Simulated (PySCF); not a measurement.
Compound: C4H7S2 (doublet state).
Structure used (GFN2-xTB), in Å, numbered top down from 1:
```
atom  x, y, z in Å
C1     2.3475    0.1598   -0.1548
C2     0.8671    0.1271   -0.0752
S3    -0.0809   -0.4392   -1.4161
C4    -1.6256    0.1509   -0.6258
C5    -1.5935   -0.3028    0.8165
S6     0.1057   -0.0960    1.4823
H7     2.7420    0.7490    0.6720
H8     2.7909   -0.8393   -0.0985
H9     2.6525    0.6087   -1.0991
H10   -2.4703   -0.2726   -1.1646
H11   -1.6373    1.2384   -0.7030
H12   -2.2684    0.2795    1.4416
H13   -1.8341   -1.3631    0.9070
```

The species is `C[C]1SCCS1` [radical].

The calculation used UKS B3LYP, pcH-1 on C H S, non-relativistic, mean-field spin-orbit, GIAO in PySCF 2.14.0. Isolated species at its GFN2-xTB geometry (one conformer only). The geometry wasn't refined by DFT: couplings that depend on bond lengths, twists or pyramidal angles can differ widely from those at the functional's own minimum. The SCF solution wasn't tested for stability.

(1) What is the g tensor, term by term?

(2) What are the electron Larmor frequencies g μB B/h along the three axes at 3350 mT?

(3) How much does each term add to the isotropic shift?

(4) In a frozen sample, at which fields do the three g values resonate at 9.5, 34, 94 and 263 GHz (hyperfine left aside), and which band first spreads them over more than twice a line width of 1.0 mT?

Answers

(1) 
| Δg (ppt) | 1 | 2 | 3 |
| --- | --- | --- | --- |
| relativistic mass correction | -0.18 | -0.18 | -0.18 |
| gauge correction | 0.03 | 0.03 | 0.02 |
| orbital Zeeman/spin–orbit | -0.75 | 0.88 | 8.04 |
| total | -0.90 | 0.74 | 7.88 |

So g = 2.00142, 2.00306, 2.01020 and g_iso = 2.00489; the tensor is rhombic: the two nearest values differ by 19 % of g3 − g1. Axes: g3 points within 11° of the C1–C2 bond.

(2) 93.8414, 93.9182, 94.2532 GHz for g1, g2 and g3, a range of 411.8 MHz.

(3) The orbital-Zeeman/spin–orbit term 2.72, the mass correction -0.18 and the gauge correction 0.03 ppt, for a total of 2.57 ppt. The orbital-Zeeman/spin–orbit term is the largest in size. The mass correction is the same along every axis, so the anisotropy comes from the other two: their spans along these axes are 0.01 (gauge) and 8.79 ppt (orbital Zeeman/spin–orbit).

(4) 
| band | GHz | B(g3) mT | B(g2) mT | B(g1) mT | spread mT |
| --- | --- | --- | --- | --- | --- |
| X | 9.5 | 337.65 | 338.86 | 339.14 | 1.48 |
| Q | 34.0 | 1208.45 | 1212.76 | 1213.75 | 5.30 |
| W | 94.0 | 3341.00 | 3352.92 | 3355.66 | 14.66 |
| J | 263.0 | 9347.69 | 9381.04 | 9388.71 | 41.02 |

The spread grows in proportion to the frequency. Q band is the first where it exceeds 2.0 mT.

Largest spin populations (Mulliken): C2 (+0.72), S6 (+0.14) and S3 (+0.10). The angles at C2 add up to 353.9°, so it is slightly pyramidal.

The HOMO–LUMO gaps are 4.18 eV among the α and 4.91 eV among the β orbitals.

Time: 68 s of wall time (with the writing of density and orbital grids); peak memory 0.85 GiB. Hardware: Arm Neoverse V2, one thread, shared host with 96 logical CPUs at a one-minute load of 69.
